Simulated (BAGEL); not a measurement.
# N2O (nitrous oxide): CASCI(6 orbitals)/3-21G (density fitting with svp-jkfit, 2 roots)

Aim: the energy change on altering one bond length of N2O (nitrous oxide) at CASCI(6 orbitals)/3-21G (density fitting with svp-jkfit, 2 roots), from 2 runs. 

The calculation is run with BAGEL 1.2.2.

2 further runs of the same task are left out: 2 that didn't finish.

## (1) The system as given

The species is N2O (3 atoms), meant as a singlet with charge 0. As SMILES, `N#[N+][O-]`. Geometry: relaxed at PBE0-D4/def2-TZVP.

Bond lengths: N1–N2 1.118 Å, N2–O3 1.174 Å. Angles: N1–N2–O3 180.0°.

## (2) The energy at CASCI(6 orbitals)/3-21G (density fitting with svp-jkfit, 2 roots)

The input, input.json:

```json
{ "bagel": [

{
  "title": "molecule",
  "basis": "3-21g",
  "df_basis": "svp-jkfit",
  "angstrom": false,
  "geometry": [
    { "atom": "N", "xyz": [ -0.96697286,  1.89218277, -0.31728502 ] },
    { "atom": "N", "xyz": [ -0.01587370,  0.03118048, -0.00529123 ] },
    { "atom": "O", "xyz": [  0.98284656, -1.92336325,  0.32257625 ] }
  ]
},
{
  "title": "hf"
},
{
  "title": "fci",
  "nstate": 2,
  "ncore": 8,
  "norb": 6,
  "dipoles": true
}

]}
```

Started as:

```sh
$ BAGEL_NUM_THREADS=1 BAGEL input.json > input.out
```

The log of the run:

```text
* using 1 threads per process

  ===============================================================
  ===============================================================

  *** Geometry ***

  { "atom" : "N", "xyz" : [     -0.966973,      1.892183,     -0.317285 ] },
  { "atom" : "N", "xyz" : [     -0.015874,      0.031180,     -0.005291 ] },
  { "atom" : "O", "xyz" : [      0.982847,     -1.923363,      0.322576 ] },

  Number of auxiliary basis functions:      231

  Since a DF basis is specified, we compute 2- and 3-index integrals:
    o Being stored without compression. Storage requirement is 0.001 GB

  Number of basis functions:       27
  Number of electrons      :       22

    * METHOD: MOLECULE                             0.03

  *** RHF ***

  === Nuclear Repulsion ===
    61.3478616975

      * DIIS with orbital gradients will be used.

[... 6 lines left out ...]
    * SCF iteration converged.
[... 1 line left out ...]
    * Permanent dipole moment:
[... 25 lines left out ...]
     guess   0:   closed 111...               open ......
     guess   1:   closed 11....               open ..11..

  === FCI iteration ===

      0  0      -182.59993493     1.62e-02      0.00
      0  1      -182.35605362     9.63e-03      0.00

[... 46 lines of this table left out ...]
     16  1 *    -182.39887407     3.02e-11      0.00

     * ci vector, state   0, <S^2> = -0.0000
       222...    -0.9657679156
       22..2.     0.1149295916
       2.22..     0.1149295905
       2baab.    -0.0859828035
       2abba.    -0.0859828035
       2bbaa.     0.0675857878
       2aabb.     0.0675857878

     * ci vector, state   1, <S^2> = 0.0000
       22ba..     0.4909453985
       22ab..     0.4909453985
       2a2.b.     0.4909452328
       2b2.a.     0.4909452328

    * Permanent dipole moment: state 0
           (    0.039540,    -0.077425,     0.013011) a.u.

    * Permanent dipole moment: state 1
           (   -0.098500,     0.192832,    -0.032380) a.u.

    * Permanent dipole moment: states 1 0
           (    0.000011,     0.000007,     0.000011) a.u.

    * METHOD: FCI                                  0.02

  ===============================================================
```

It took 0.26 s on 1 thread of Arm Neoverse V2, shared host.

## (3) The distorted shape at the same level

The input, input.json:

```json
{ "bagel" : [

{
  "title" : "molecule",
  "basis" : "3-21g",
  "df_basis" : "svp-jkfit",
  "angstrom" : false,
  "geometry" : [
    { "atom" : "N", "xyz" : [    -0.86714241,     1.69680965,    -0.28451150 ] },
    { "atom" : "N", "xyz" : [     0.08395675,    -0.16419263,     0.02748229 ] },
    { "atom" : "O", "xyz" : [     0.98284656,    -1.92336325,     0.32257625 ] }
  ]
},

{
  "title" : "hf"
},

{
  "title" : "fci",
  "nstate" : 2,
  "ncore" : 8,
  "norb" : 6,
  "dipoles" : true
}

]}
```

Started as:

```sh
$ BAGEL_NUM_THREADS=1 BAGEL input.json > input.out
```

The log of the run:

```text
* using 1 threads per process

  ===============================================================
  ===============================================================

  *** Geometry ***

  { "atom" : "N", "xyz" : [     -0.867142,      1.696810,     -0.284511 ] },
  { "atom" : "N", "xyz" : [      0.083957,     -0.164193,      0.027482 ] },
  { "atom" : "O", "xyz" : [      0.982847,     -1.923363,      0.322576 ] },

  Number of auxiliary basis functions:      231

  Since a DF basis is specified, we compute 2- and 3-index integrals:
    o Being stored without compression. Storage requirement is 0.001 GB

  Number of basis functions:       27
  Number of electrons      :       22

    * METHOD: MOLECULE                             0.03

  *** RHF ***

  === Nuclear Repulsion ===
    64.8478601529

      * DIIS with orbital gradients will be used.

[... 6 lines left out ...]
    * SCF iteration converged.
[... 1 line left out ...]
    * Permanent dipole moment:
[... 28 lines left out ...]
  === FCI iteration ===

      0  0      -182.56075053     1.73e-02      0.00
      0  1      -182.30625223     7.82e-03      0.00

[... 52 lines of this table left out ...]
     18  1 *    -182.33785340     9.58e-11      0.00

     * ci vector, state   0, <S^2> = -0.0000
       222...     0.9656129010
       22..2.    -0.1250632127
       2.22..    -0.1250632115
       2baab.     0.0893662458
       2abba.     0.0893662458
       2aabb.    -0.0663771584
       2bbaa.    -0.0663771584

     * ci vector, state   1, <S^2> = -0.0000
       22ba..     0.4945550337
       22ab..     0.4945550337
       2a2.b.     0.4945549007
       2b2.a.     0.4945549007
       2a.2b.    -0.0573014197
       2b.2a.    -0.0573014197
       2.ba2.    -0.0573014070
       2.ab2.    -0.0573014070

    * Permanent dipole moment: state 0
           (   -0.052447,     0.102575,    -0.017172) a.u.

    * Permanent dipole moment: state 1
           (   -0.162629,     0.318287,    -0.053399) a.u.

    * Permanent dipole moment: states 1 0
           (   -0.000017,    -0.000011,    -0.000016) a.u.

    * METHOD: FCI                                  0.02

  ===============================================================
```

It took 0.27 s on 1 thread of Arm Neoverse V2, shared host.

## (4) Summary of results

At CASCI(6 orbitals)/3-21G (density fitting with svp-jkfit, 2 roots), 8 inactive orbitals:

| quantity | value |
| --- | --- |
| first shape: energy of the lowest of 2 roots | -182.68149 Eh |
| first shape: dipole moment (lowest root) | 0.22 D |
| first shape: lowest excitation energy | 7.69 eV |
| distorted shape: energy of the lowest of 2 roots | -182.64957 Eh |
| distorted shape: dipole moment (lowest root) | 0.30 D |
| distorted shape: lowest excitation energy | 8.48 eV |
| energy change with the N2–O3 bond shortened from 1.174 to 1.057 Å | 0.869 eV |

What this shows: With the N2–O3 bond shortened from 1.174 to 1.057 Å the energy rises by 0.87 eV (83.8 kJ/mol). The first shape isn't relaxed at this level, so the change isn't measured from a minimum. The basis has no diffuse functions, so Rydberg states are missing or pushed up, and the true lowest state may lie lower.
